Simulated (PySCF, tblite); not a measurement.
# C4H7OP: tautomers, NMR shifts, electronic excitations, part 4 of 4

tblite 0.8.0 and PySCF 2.14.0. Atoms count from 0. The steps go on from the part before.

## (29) Single point (C₄H₇OP): M06-L/6-311+G** in dimethylsulfoxide

Geometry: PBE0-D3(BJ)/def2-SVP.

Job settings and geometry (Å):

```
{"job": {"kind": "sp", "xc": "M06-L", "basis": "6-311+G**", "grid": 1, "solvent": "dimethylsulfoxide"}, "charge": 0, "multiplicity": 1}
C      2.888009     0.302402     0.038788
C      1.488903    -0.053847     0.166120
C      0.314614    -0.354103     0.271403
P     -1.363308    -0.906234     0.358524
C     -2.323058     0.522688    -0.202252
O     -1.658282    -2.189195    -0.341191
H      3.469108    -0.081861     0.891106
H      3.313343    -0.123161    -0.883146
H      3.015760     1.395067     0.001817
H     -1.579654    -0.906939     1.768068
H     -2.062420     1.425869     0.367961
H     -2.113995     0.682223    -1.269613
H     -3.391433     0.293211    -0.079843
```

The log of the run:

```text
final grid: 49616 points
cycle   1  E = -573.2258540068  dE = -9.602e-04  |g| = 9.545e-02  |ddm| = 8.443e-01
cycle   2  E = -573.2175877839  dE =  8.266e-03  |g| = 2.264e-01  |ddm| = 5.290e-01
cycle   3  E = -573.2278273423  dE = -1.024e-02  |g| = 1.052e-02  |ddm| = 3.268e-01
cycle   4  E = -573.2278399629  dE = -1.262e-05  |g| = 8.107e-03  |ddm| = 2.642e-02
cycle   5  E = -573.2278553321  dE = -1.537e-05  |g| = 2.538e-03  |ddm| = 1.119e-02
cycle   6  E = -573.2278568258  dE = -1.494e-06  |g| = 5.530e-04  |ddm| = 5.781e-03
cycle   7  E = -573.2278569051  dE = -7.938e-08  |g| = 1.621e-04  |ddm| = 2.429e-03
cycle   8  E = -573.2278569111  dE = -5.980e-09  |g| = 5.489e-05  |ddm| = 8.128e-04
converged SCF energy = -573.2278569111
```

It took 6.4 s on 1 thread of Arm Neoverse V2, shared host; peak memory 0.78 GiB.

## (30) Single point (C₄H₇OP, CC#CP(C)O): M06-L/6-311+G**

Geometry: PBE0-D3(BJ)/def2-SVP.

Job settings and geometry (Å):

```
{"job": {"kind": "sp", "xc": "M06-L", "basis": "6-311+G**", "grid": 1}, "charge": 0, "multiplicity": 1}
C      2.826221    -0.406268     0.501480
C      1.434093    -0.010581     0.398746
C      0.264177     0.317691     0.302148
P     -1.411752     0.905733     0.327923
C     -2.267335    -0.655238    -0.117969
O     -1.544902     1.664082    -1.157311
H      2.959871    -1.470302     0.251185
H      3.447154     0.181765    -0.192424
H      3.214294    -0.243389     1.519286
H     -3.345369    -0.456086    -0.203890
H     -2.103945    -1.395290     0.679123
H     -1.888726    -1.051451    -1.071398
H     -1.587969     2.615653    -1.014005
```

The log of the run:

```text
final grid: 49616 points
cycle   1  E = -573.0438696662  dE =  5.665e-01  |g| = 8.826e-01  |ddm| = 1.418e+02
cycle   2  E = -572.6489386099  dE =  3.949e-01  |g| = 1.618e+00  |ddm| = 6.904e+00
cycle   3  E = -573.1845556191  dE = -5.356e-01  |g| = 2.841e-01  |ddm| = 5.820e+00
cycle   4  E = -573.2020289759  dE = -1.747e-02  |g| = 9.625e-02  |ddm| = 6.104e-01
cycle   5  E = -573.2027718298  dE = -7.429e-04  |g| = 8.374e-02  |ddm| = 2.825e-01
cycle   6  E = -573.2045007388  dE = -1.729e-03  |g| = 1.770e-02  |ddm| = 9.911e-02
cycle   7  E = -573.2045810712  dE = -8.033e-05  |g| = 3.872e-03  |ddm| = 4.716e-02
cycle   8  E = -573.2045844837  dE = -3.412e-06  |g| = 1.034e-03  |ddm| = 1.045e-02
cycle   9  E = -573.2045847100  dE = -2.264e-07  |g| = 3.359e-04  |ddm| = 4.574e-03
cycle  10  E = -573.2045847361  dE = -2.605e-08  |g| = 9.849e-05  |ddm| = 1.285e-03
cycle  11  E = -573.2045847383  dE = -2.183e-09  |g| = 4.831e-05  |ddm| = 5.292e-04
converged SCF energy = -573.2045847383
```

It took 13 s on 1 thread of Arm Neoverse V2, shared host.

## (31) Single point (C4H7OP, CC#CP(C)O): M06-L/6-311+G** in dimethylsulfoxide

Geometry: PBE0-D3(BJ)/def2-SVP.

The job, as its differences from that of step 30:

```diff
@@ -1,2 +1,2 @@
-{"job": {"kind": "sp", "xc": "M06-L", "basis": "6-311+G**", "grid": 1}, "charge": 0, "multiplicity": 1}
+{"job": {"kind": "sp", "xc": "M06-L", "basis": "6-311+G**", "grid": 1, "solvent": "dimethylsulfoxide"}, "charge": 0, "multiplicity": 1}
 C      2.826221    -0.406268     0.501480
```

The log of the run:

```text
final grid: 49616 points
cycle   1  E = -573.2156498393  dE = -7.911e-04  |g| = 4.187e-02  |ddm| = 1.056e+00
cycle   2  E = -573.2140418044  dE =  1.608e-03  |g| = 9.129e-02  |ddm| = 2.251e-01
cycle   3  E = -573.2160481162  dE = -2.006e-03  |g| = 1.603e-02  |ddm| = 1.072e-01
cycle   4  E = -573.2161109726  dE = -6.286e-05  |g| = 3.688e-03  |ddm| = 2.786e-02
cycle   5  E = -573.2161134751  dE = -2.503e-06  |g| = 1.671e-03  |ddm| = 1.260e-02
cycle   6  E = -573.2161140335  dE = -5.584e-07  |g| = 5.573e-04  |ddm| = 5.798e-03
cycle   7  E = -573.2161141094  dE = -7.588e-08  |g| = 1.639e-04  |ddm| = 3.114e-03
cycle   8  E = -573.2161141164  dE = -6.984e-09  |g| = 3.949e-05  |ddm| = 1.464e-03
converged SCF energy = -573.2161141164
```

Wall time 6.7 s (1 thread of Arm Neoverse V2, shared host); peak memory 0.78 GiB.

## (32) Tautomers: M06-L/6-311+G**

This step combines the energies above: geometries from PBE0-D3(BJ)/def2-SVP, zero-point and thermal terms from PBE0-D3(BJ)/def2-SVP.

Job settings and geometry (Å):

```
{"job": {"kind": "ta", "tautomers": ["CC#CP(C)O"], "geom": {"xc": "PBE0", "basis": "def2-SVP", "d3": "d3bj", "grid": 1}, "hess": 1, "level": {"xc": "M06-L", "basis": "6-311+G**", "grid": 1, "solvents": ["dimethylsulfoxide"]}}, "charge": 0, "multiplicity": 1}
C      2.888009     0.302402     0.038788
C      1.488903    -0.053847     0.166120
C      0.314614    -0.354103     0.271403
P     -1.363308    -0.906234     0.358524
C     -2.323058     0.522688    -0.202252
O     -1.658282    -2.189195    -0.341191
H      3.469108    -0.081861     0.891106
H      3.313343    -0.123161    -0.883146
H      3.015760     1.395067     0.001817
H     -1.579654    -0.906939     1.768068
H     -2.062420     1.425869     0.367961
H     -2.113995     0.682223    -1.269613
H     -3.391433     0.293211    -0.079843
```

Output (the driver's rows laid out field by field):

```text
tautomers, M06-L/6-311+G** // PBE0-D3(BJ)/def2-SVP

row 1
  formula                 C4H7OP
  charge                  0
  multiplicity            1
  smiles                  CC#C[P@@H](C)=O
  kept                    yes
  pieces                  1
  point_group             C1
  electronic              0.0
  enthalpy                0.0
  free_energy             0.0
  solution                dimethylsulfoxide 0.0
  share_gas               0.9991
  share_solution          dimethylsulfoxide 1.0

row 2
  formula                 C4H7OP
  charge                  0
  multiplicity            1
  smiles                  CC#CP(C)O
  kept                    yes
  pieces                  1
  point_group             C1
  electronic              16.26
  enthalpy                19.72
  free_energy             17.5
  solution                dimethylsulfoxide 32.07
  share_gas               0.0008585
  share_solution          dimethylsulfoxide 2.408e-06
```

It took 39 s on 1 thread of Arm Neoverse V2, shared host; peak memory 0.78 GiB.

Energies above the first form (kJ/mol, gas phase, 298 K for the thermal columns):

| no. | tautomer | electronic | enthalpy | free energy |
| --- | --- | --- | --- | --- |
| form 0 | CC#C[P@@H](C)=O | 0.0 | 0.0 | 0.0 |
| form 1 | CC#CP(C)O | 16.3 | 19.7 | 17.5 |

Free energies in a continuum (kJ/mol, same sign): dimethylsulfoxide: form 0 0.0, form 1 32.1.

Shares at 298 K in the gas phase: 0: 100 %, 1: 0 %.

## (33) Outcome

This closing draws on all 4 parts.

| quantity | value |
| --- | --- |
| strongest single infrared mode (GFN2-xTB) | 1273 cm⁻¹, 231 km/mol |
| zero-point energy (GFN2-xTB) | 60.4 kcal/mol |
| point group | C1 |
| rotational constants (main isotopes) | 6.39, 1.39, 1.21 GHz |
| ΔH above the first form, form 0 (M06-2X/def2-TZVP) | 0.0 kJ/mol |
| ΔH above the first form, form 1 (M06-2X/def2-TZVP) | 15.2 kJ/mol |
| 13C shifts against TMS (PBE0/pcSseg-1) | 106.4, 81.1, 21.1, 5.2 ppm |
| 1H shifts against TMS (PBE0/pcSseg-1, means over atoms taken as alike) | 7.48, 2.00, 1.33 ppm |
| 31P shifts against H3PO4 (PBE0/pcSseg-1) | -48.2 ppm |
| 17O shifts against H2O (PBE0/pcSseg-1) | 104.4 ppm |
| lowest singlet (PBE0/def2-SVPD) | 5.87 eV (211 nm), f = 0.000 |
| brightest single state of those computed | state 5, 6.47 eV, f = 0.055 |
| ΔH above the first form, form 0 (wB97X-D3(BJ)/ma-def2-SVP) | 0.0 kJ/mol |
| ΔH above the first form, form 1 (wB97X-D3(BJ)/ma-def2-SVP) | 1.0 kJ/mol |
| ΔH above the first form, form 0 (B3LYP/def2-TZVP) | 0.0 kJ/mol |
| ΔH above the first form, form 1 (B3LYP/def2-TZVP) | 28.3 kJ/mol |
| ΔH above the first form, form 0 (M06-L/6-311+G**) | 0.0 kJ/mol |
| ΔH above the first form, form 1 (M06-L/6-311+G**) | 19.7 kJ/mol |

In words: The lowest mode is slightly imaginary (17i cm⁻¹), a soft motion within the noise of the Hessian, so the minimum is not strictly shown. The strongest single mode, at 1273 cm⁻¹, moves mainly O5 and P3. GFN2-xTB is a fitted tight-binding method: band positions and strengths are rough. Its intensities can rank the bands wrongly. Over 3 steps the energy fell by 0.078 eV; of the close pairs, P3–H9 changed most, 1.394 to 1.426 Å (PBE0/def2-SVP). At M06-2X/def2-TZVP the ΔH above the first form runs from 0.0 kJ/mol (form 0) to 15.2 kJ/mol (form 1). At PBE0/pcSseg-1: The widest tensor belongs to P3: span 289 ppm, with a paramagnetic part of -605 ppm. The lowest singlet, at 5.87 eV, is HOMO−2→LUMO 0.31, HOMO→LUMO 0.23 and is dark; of the 6 states computed, the strongest absorption comes from state 5 at 6.47 eV. At wB97X-D3(BJ)/ma-def2-SVP the ΔH above the first form runs from 0.0 kJ/mol (form 0) to 1.0 kJ/mol (form 1). At B3LYP/def2-TZVP the ΔH above the first form runs from 0.0 kJ/mol (form 0) to 28.3 kJ/mol (form 1). At M06-L/6-311+G** the ΔH above the first form runs from 0.0 kJ/mol (form 0) to 19.7 kJ/mol (form 1).
